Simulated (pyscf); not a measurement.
Four-centre exchange: InH (SMILES [InH]) [singlet] + HO–SiH₃ (SMILES O[SiH3]) → H₃Si–O–In (SMILES [SiH3][O][In]) [singlet] + H₂ (SMILES [H][H])

Gas phase, singlet surface, charge 0. Bonds broken: In1–H2, O3–H5. Bonds formed: In1–O3, H2–H5. Single points on ωB97X-D3(BJ)/def2-SVP structures (PySCF, gas phase).

Transition state (Å):

```xyz
8

In    -0.2363    -1.8174     1.7319
H     -1.0980     0.1764     2.1548
O     -0.6307    -0.2605     0.0415
Si    -0.8650     0.2293    -1.5241
H     -0.9629     0.2018     1.0790
H     -2.3033     0.5343    -1.7923
H     -0.0621     1.4471    -1.8457
H     -0.4382    -0.8740    -2.4377
```

One imaginary mode, 1269i cm⁻¹; descent along it reached the two sides named, in the forms told below.

| bond | change | reactant side (Å) | saddle | product side |
|---|---|---|---|---|
| In1–H2 | breaks | 1.908 | 2.213 | 3.7 |
| O3–H5 | breaks | 0.973 | 1.183 | 2.478 |
| In1–O3 | forms | 2.596 | 2.332 | 2.039 |
| H2–H5 | forms | 1.919 | 1.085 | 0.762 |

Electronic energies relative to the separated reactants (kcal/mol):

```
level                   barrier  reaction energy  reverse barrier
----------------------  -------  ---------------  ---------------
ωB97X-D3(BJ)/def2-TZVP     -3.6            -30.7             27.2
PBE/def2-TZVP              -6.5            -29.2             22.7
r²SCAN/def2-TZVP           -6.2            -31.1             24.8
B3LYP-D3(BJ)/def2-TZVP     -4.7            -30.7             26.0
PBE0-D3(BJ)/def2-TZVP      -4.2            -27.9             23.8
M06-2X/def2-TZVP           -3.4            -31.9             28.5
ωB97M-D3(BJ)/def2-TZVP     -0.8            -27.8             26.9
HF/def2-TZVP               13.4            -23.9             37.4
```

With ωB97M-D3(BJ)/def2-TZVP energies and thermal terms (ideal gas, 1 atm, RRHO with modes under 100 cm⁻¹ raised to 100, one conformer, R ln 2 for chiral ones without a mode under 150 cm⁻¹), in kcal/mol:

```csv
T (K),ΔH‡,ΔG‡,ΔH,ΔG
298,-2.5,6.5,-29.1,-27.1
600,-2.6,15.7,-28.5,-25.3
900,-2.3,24.8,-28.1,-23.8
1200,-1.8,33.8,-27.9,-22.4
```

On the reactant side the descent ends in a bound adduct, 10.2 kcal/mol under the separated species and 6.7 kcal/mol under the saddle at ωB97X-D3(BJ)/def2-TZVP. At ωB97X-D3(BJ)/def2-TZVP, PBE, r²SCAN, B3LYP-D3(BJ), PBE0-D3(BJ), M06-2X, ωB97M-D3(BJ) the saddle lies under the separated reactants, which points to a path from their complex (located at ωB97X-D3(BJ) alone). At the saddle there is also a short H–In contact that neither side keeps. One saddle was located; it need not be the lowest between these sides. The separate product H₃Si–O–In was taken with a linear Si–O–In chain, which keeps two very soft imaginary modes (12i cm⁻¹), so it is not a confirmed minimum and ΔG of reaction is rough. Elements past Kr carry the def2 core potentials, without spin-orbit coupling.
